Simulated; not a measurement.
Input (RI-MP2/aug-cc-pVTZ):
A basis named .json is the Basis Set Exchange file of that set.

Input:
```yaml
crystal:
  periodic: [false, false, false]
  atoms:
    - {symbol: C, position_ang: [-1.20822218, -0.14697636, -0.13555230]}
    - {symbol: C, position_ang: [0.18225778, 0.00356720, 0.02923127]}
    - {symbol: C, position_ang: [1.40777216, 0.15861700, 0.16390502]}
    - {symbol: H, position_ang: [-1.45787510, -0.96896555, -0.81442730]}
    - {symbol: H, position_ang: [-1.56493239, 0.78362294, -0.63542508]}
    - {symbol: H, position_ang: [-1.73558195, -0.19599924, 0.82275481]}
    - {symbol: H, position_ang: [2.46754283, 0.29009483, 0.28159360]}
basis:
  gaussian:
    orbitals: aug-cc-pVTZ
    fitting: {mean_field: def2-universal-jkfit, correlation: aug-cc-pVTZ-RIFIT.json}
total_charge: 1
magnetization: {spin_polarized: true, initial_magnetization: 1}
correlation: {method: mp2, electrons: outside_noble_gas}
```

Output:

```
Functional definition: HF
integrals: 0.19 GiB planned
297 factors; integrals over basis functions are off by at most 9.7e-1 eV
502 factors; integrals over basis functions are off by at most 6.8e-1 eV
mean field: 0.57 GiB planned
mean field evaluation 1: about -3141.3906 eV, gradient 2.6e1 eV
mean field evaluation 2: about -3144.3705 eV, gradient 1.1e1 eV
mean field evaluation 4: about -3145.0567 eV, gradient 1.2e0 eV
mean field evaluation 8: about -3145.0837 eV, gradient 7.4e-6 eV
mean field evaluation 16: about -3145.0263 eV, gradient 7.7e-1 eV
mean field evaluation 32: about -3144.7444 eV, gradient 2.1e0 eV
mean field -3145.08367670 eV, -115.5796933045 hartree, gradient 7.3e-6 eV, S^2 0.762031; 8 other end points of the search recorded, 0 dependent functions left out
3 core orbitals not correlated
reference -3145.08367670 eV, -115.5796933045 hartree; 8, 7 occupied and 219, 220 virtual orbitals, 502 factors
second order -11.66788295 eV of doubles, -0.00000000 eV of singles
Total energy: -3156.75155966 eV, -116.0084800943 hartree
```
